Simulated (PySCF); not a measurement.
# C2HF2 (SMILES F/[C]=C\F) at UMP2/STO-3G

What is the vertical ionisation energy of C2HF2 at UMP2/STO-3G? 

The results are computed with PySCF 2.14.0.

### 1 The system as given

The species is C2HF2 (5 atoms), meant as a doublet with charge 0. As SMILES, `F/[C]=C\F`. The shape is that of a PBE0-D4/def2-TZVP optimisation.

Bond lengths: F1–C2 1.295 Å, C2–C3 1.313 Å, C3–F4 1.341 Å, C3–H5 1.080 Å. Angles: F1–C2–C3 131.7°, C2–C3–F4 122.5°, C2–C3–H5 122.5°, F4–C3–H5 115.0°.

### 2 The energy at UMP2/STO-3G

Contents of start.xyz:

```xyz
5

F     -1.049400     0.476000    -1.486200
C     -0.104000    -0.180300    -0.893200
C      0.314100    -0.175100     0.351300
F     -0.242000     0.599600     1.294700
H      1.131100    -0.793900     0.692000
```

Contents of run.py:

```python
from pyscf import gto, mp

system = gto.Mole()
system.atom = 'start.xyz'
system.verbose = 3
system.charge = 0
system.spin = 1
system.max_memory = 1860
system.basis = 'sto-3g'
system.build()

mf = system.UHF()
mf.conv_tol = 1e-10
mf.kernel()
if not mf.converged:
    mf = mf.newton().run(mf.mo_coeff, mf.mo_occ)

pt = mp.MP2(mf, frozen=4).run()
e_final = pt.e_tot
print('Final energy', e_final)
```

Started as:

```console
$ OMP_NUM_THREADS=1 python run.py
```

Output:

```text
converged SCF energy = -271.34602017843  <S^2> = 1.0733828  2S+1 = 2.3007676
E(UMP2) = -271.459494310071  E_corr = -0.113474131640939
E(SCS-UMP2) = -271.463543289252  E_corr = -0.117523110821428
Final energy -271.4594943100712
```

It took 0.8 s on 1 thread of Arm Neoverse V1, shared host; peak memory 0.12 GiB.

### 3 The singlet cation, same level

Contents of input.py:

```python
from pyscf import gto, scf, mp

mol = gto.Mole()
mol.atom = '''
F     -1.983079     0.899510    -2.808511
C     -0.196532    -0.340718    -1.687903
C      0.593563    -0.330891     0.663861
F     -0.457314     1.133080     2.446628
H      2.137469    -1.500254     1.307690
'''
mol.unit = 'bohr'
mol.basis = 'sto-3g'
mol.max_memory = 1860
mol.verbose = 4
mol.charge = 1
mol.build()

calc0 = scf.RHF(mol)
calc0.conv_tol = 1e-10
calc0.kernel()
if not calc0.converged:
    calc0 = calc0.newton().run(calc0.mo_coeff, calc0.mo_occ)

pt = mp.MP2(calc0, frozen=4).run()
e_tot = pt.e_tot
print(f'total energy: {e_tot:.8f} hartree')
```

Started as:

```console
$ OMP_NUM_THREADS=1 python input.py
```

Output:

```text
PySCF version 2.14.0

[INPUT] num. atoms = 5
[INPUT] num. electrons = 30
[INPUT] charge = 1
[INPUT] spin (= nelec alpha-beta = 2S) = 0
[INPUT] symmetry False subgroup None
[INPUT] Mole.unit = bohr
[INPUT] Symbol           X                Y                Z      unit          X                Y                Z       unit  Magmom
[INPUT]  1 F     -1.049400214254   0.476000192995  -1.486200017818 AA   -1.983079000000   0.899510000000  -2.808511000000 Bohr   0.0
[INPUT]  2 C     -0.104000255617  -0.180300200950  -0.893199801844 AA   -0.196532000000  -0.340718000000  -1.687903000000 Bohr   0.0
[INPUT]  3 C      0.314100012845  -0.175099976499   0.351300112419 AA    0.593563000000  -0.330891000000   0.663861000000 Bohr   0.0
[INPUT]  4 F     -0.242000147035   0.599600114149   1.294699781199 AA   -0.457314000000   1.133080000000   2.446628000000 Bohr   0.0
[INPUT]  5 H      1.131099883848  -0.793900227392   0.691999746948 AA    2.137469000000  -1.500254000000   1.307690000000 Bohr   0.0

nuclear repulsion = 105.172286283443
number of shells = 13
number of NR pGTOs = 63
number of NR cGTOs = 21
basis = sto-3g
ecp = {}

******** <class 'pyscf.scf.hf.RHF'> ********
method = RHF
initial guess = minao
damping factor = 0
level_shift factor = 0
DIIS = <class 'pyscf.scf.diis.CDIIS'>
diis_start_cycle = 1
diis_space = 8
diis_damp = 0
SCF conv_tol = 1e-10
SCF conv_tol_grad = None
SCF max_cycles = 50
direct_scf = True
direct_scf_tol = 1e-13
Set gradient conv threshold to 1e-05
Initial guess from minao.
init E= -271.943563607107
  HOMO = -0.166484619587837  LUMO = -0.112964788344128  gap/eV = 1.45635
cycle= 1 E= -270.818906976437  delta_E= 1.12  |g|= 0.689  |ddm|= 3.12
  HOMO = -0.625942382117871  LUMO = -0.396946446587026  gap/eV = 6.23130
cycle= 2 E= -270.939548701824  delta_E= -0.121  |g|= 0.467  |ddm|= 1.44
  HOMO = -0.665309372812809  LUMO = -0.289120125473573  gap/eV = 10.23663
cycle= 3 E= -271.009818110671  delta_E= -0.0703  |g|= 0.073  |ddm|= 0.606
  HOMO = -0.660977898004565  LUMO = -0.265432563004438  gap/eV = 10.76334
cycle= 4 E= -271.014631760484  delta_E= -0.00481  |g|= 0.0272  |ddm|= 0.202
  HOMO = -0.661621422400858  LUMO = -0.260858134714766  gap/eV = 10.90532
cycle= 5 E= -271.015289019085  delta_E= -0.000657  |g|= 0.0114  |ddm|= 0.0731
  HOMO = -0.661947972911252  LUMO = -0.261965641999022  gap/eV = 10.88407
cycle= 6 E= -271.01547744886  delta_E= -0.000188  |g|= 0.0038  |ddm|= 0.0509
  HOMO = -0.661868756688248  LUMO = -0.261016114341251  gap/eV = 10.90776
cycle= 7 E= -271.015494990126  delta_E= -1.75e-05  |g|= 0.00123  |ddm|= 0.0134
  HOMO = -0.661755526240987  LUMO = -0.261144803214081  gap/eV = 10.90117
cycle= 8 E= -271.015496977618  delta_E= -1.99e-06  |g|= 0.000163  |ddm|= 0.00606
  HOMO = -0.661756392165616  LUMO = -0.261163833691738  gap/eV = 10.90068
cycle= 9 E= -271.015496998291  delta_E= -2.07e-08  |g|= 3.07e-05  |ddm|= 0.000483
  HOMO = -0.661758045424446  LUMO = -0.261163240145692  gap/eV = 10.90074
cycle= 10 E= -271.015496998994  delta_E= -7.02e-10  |g|= 7.58e-06  |ddm|= 9.22e-05
  HOMO = -0.661757490690967  LUMO = -0.261160910275578  gap/eV = 10.90079
cycle= 11 E= -271.015496999043  delta_E= -4.92e-11  |g|= 3.57e-06  |ddm|= 1.96e-05
  HOMO = -0.661757118297292  LUMO = -0.261160614306509  gap/eV = 10.90079
Extra cycle  E= -271.015496999051  delta_E= -8.07e-12  |g|= 1.74e-06  |ddm|= 6.12e-06
converged SCF energy = -271.015496999051

******** <class 'pyscf.mp.mp2.RMP2'> ********
nocc = 11, nmo = 17
frozen orbitals 4
E(RMP2) = -271.193649484343  E_corr = -0.178152485292498
E(SCS-RMP2) = -271.198557725738  E_corr = -0.183060726687291
E_corr(same-spin) = -0.0354487565350452
E_corr(oppo-spin) = -0.142703728757452
total energy: -271.19364948 hartree
```

Wall time 0.76 s (1 thread of Arm Neoverse V1, shared host); peak memory 0.12 GiB.

### 4 Summary of results

Level: UMP2/STO-3G, 4 core orbitals frozen.

```
                                                                 quantity          value
                                              doublet C2HF2: total energy  -271.45949 Eh
                      doublet C2HF2: dipole moment (Hartree–Fock density)         1.06 D
doublet C2HF2: HOMO energy (Hartree–Fock orbitals) (highest over α and β)       -8.48 eV
 doublet C2HF2: LUMO energy (Hartree–Fock orbitals) (lowest over α and β)        6.90 eV
               doublet C2HF2: correlation energy (4 core orbitals frozen)     -113.5 mEh
                         doublet C2HF2: ⟨S²⟩ of the reference determinant          1.073
                                             singlet cation: total energy  -271.19365 Eh
                      singlet cation: HOMO energy (Hartree–Fock orbitals)      -18.01 eV
                      singlet cation: LUMO energy (Hartree–Fock orbitals)       -7.11 eV
                    singlet cation: HOMO–LUMO gap (Hartree–Fock orbitals)       10.90 eV
              singlet cation: correlation energy (4 core orbitals frozen)     -178.2 mEh
                       vertical ionisation energy (to the singlet cation)       7.234 eV
```

Removing an electron at fixed nuclei costs 7.23 eV (698 kJ/mol). Only the singlet of the ionised species was computed; a triplet could lie lower. In a minimal basis such a difference can be off by several eV, whatever the method. ⟨S²⟩ (doublet C2HF2) is 1.07 where a pure doublet has 0.75: the reference is spin-contaminated. Mulliken charges (singlet cation) of the mean-field density run from +0.03 on F4 to +0.44 on C2; they depend strongly on the basis.
